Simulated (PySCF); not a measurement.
Atoms are numbered as in `[CH3:1][CH:2]([CH3:3])[C:4]([NH2:5])=[O:6]`; H(Xn) means a hydrogen on atom n. Ha(N5) is cis to the C=O or C=S heteroatom; Hb(N5) is trans to the C=O or C=S heteroatom.

GIAO shifts from PySCF on PBE0-D3(BJ)/def2-SVP geometries (one conformer, non-relativistic, equivalent nuclei averaged), against TMS at the same level and in the same medium; PCM means IEF-PCM chloroform.

Measured (solution, not stated per compound (mostly CDCl3 or CCl4); Pretsch, Buehlmann, Badertscher, Structure Determination of Organic Compounds, 4th ed. (2009)): C2 34.9, C1/C3 19.5, H(C2) 2.44, H(C1)/H(C3) 1.18 ppm.

Question: Which unscaled values do KT2/pcSseg-2, gas; PBE0/pcSseg-1, PCM; WP04/pcSseg-1, PCM; wB97X-D/pcSseg-1, PCM give, and how close are they?

Answer: 
| atoms | measured | KT2/pcSseg-2, gas | PBE0/pcSseg-1, PCM | WP04/pcSseg-1, PCM | wB97X-D/pcSseg-1, PCM |
| --- | --- | --- | --- | --- | --- |
| C2 | 34.9 | 39.1 | 36.8 | 40.2 | 36.9 |
| C1/C3 | 19.5 | 22.3 | 21.6 | 22.6 | 21.6 |
| H(C2) | 2.44 | 2.32 | 2.02 | 1.99 | 1.95 |
| H(C1)/H(C3) | 1.18 | 1.10 | 1.08 | 1.10 | 1.09 |

Mean absolute error for $^{13}$C: KT2/pcSseg-2, gas 3.5, PBE0/pcSseg-1, PCM 2.0, WP04/pcSseg-1, PCM 4.2, wB97X-D/pcSseg-1, PCM 2.1 ppm.

Mean absolute error for $^{1}$H: KT2/pcSseg-2, gas 0.10, PBE0/pcSseg-1, PCM 0.26, WP04/pcSseg-1, PCM 0.26, wB97X-D/pcSseg-1, PCM 0.29 ppm.

Hydrogen bonding in solution deshields acid and N–H amide carbonyl carbons by as much as 10 ppm beyond these values.

Wall time of the runs with 15 atoms in the input: WP04/pcSseg-1 NMR shielding, 12 s; PBE0/pcSseg-1 NMR shielding, 13 s; wB97X-D/pcSseg-1 NMR shielding, 14 s; KT2/pcSseg-2 NMR shielding, 66 s. They ran on one thread of Arm Neoverse V2. This isn't a like-for-like benchmark. The hosts were shared, so the times are rough.
